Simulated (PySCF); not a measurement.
Gas-phase reaction: 2 C₄H₆ (cyclic) + 5 Cl₂ = 6 CH₂Cl + C₂Cl₄

Computed with PySCF and rigid-rotor harmonic-oscillator thermochemistry at 1 bar. † marks an energy on the PBE0/def2-TZVP geometry and frequencies; other levels use their own. CCSD(T) freezes the core. 6-31G* has spherical d functions here. Open shells (unrestricted): CH₂Cl (multiplicity 2); the rest are closed-shell singlets. CH₂Cl: computed as isolated molecules; such fragments, hydroxides, amides, oligomers or adducts are transient or little studied in the gas. CCSD(T) isn't extrapolated to the basis-set limit; its ΔH°(298 K) is 282.3 kJ in def2-SVP and 308.9 kJ in def2-TZVPP. The harmonic model lacks anharmonicity and excited electronic states, which grow with temperature; levels with a mode under 35 cm⁻¹ are left out. Soft modes under 120 cm⁻¹ make the harmonic entropy rough for C₂Cl₄. Warning, point group unlike the PBE0 one: CH₂Cl (HF/6-31G*).

ΔH° and ΔS° at 298 K: BLYP/def2-TZVP† 305 kJ, 181 J/K; CCSD(T)/def2-SVP† 282 kJ, 181 J/K; HF/6-31G* -78 kJ, 186 J/K.

Task: With the heat capacities included, give log10 K (1 bar) at 500, 1000, 1200, 1600, 2500 K from BLYP/def2-TZVP†, CCSD(T)/def2-SVP†, HF/6-31G*.

Result: 
```
T (K)  BLYP/def2-TZVP†  CCSD(T)/def2-SVP†  HF/6-31G*
-----  ---------------  -----------------  ---------
500              -22.1              -19.7       18.2
1000              -5.3               -4.1       14.9
1200              -2.5               -1.5       14.4
1600               1.0                1.7       13.7
2500               4.6                5.1       12.9
```
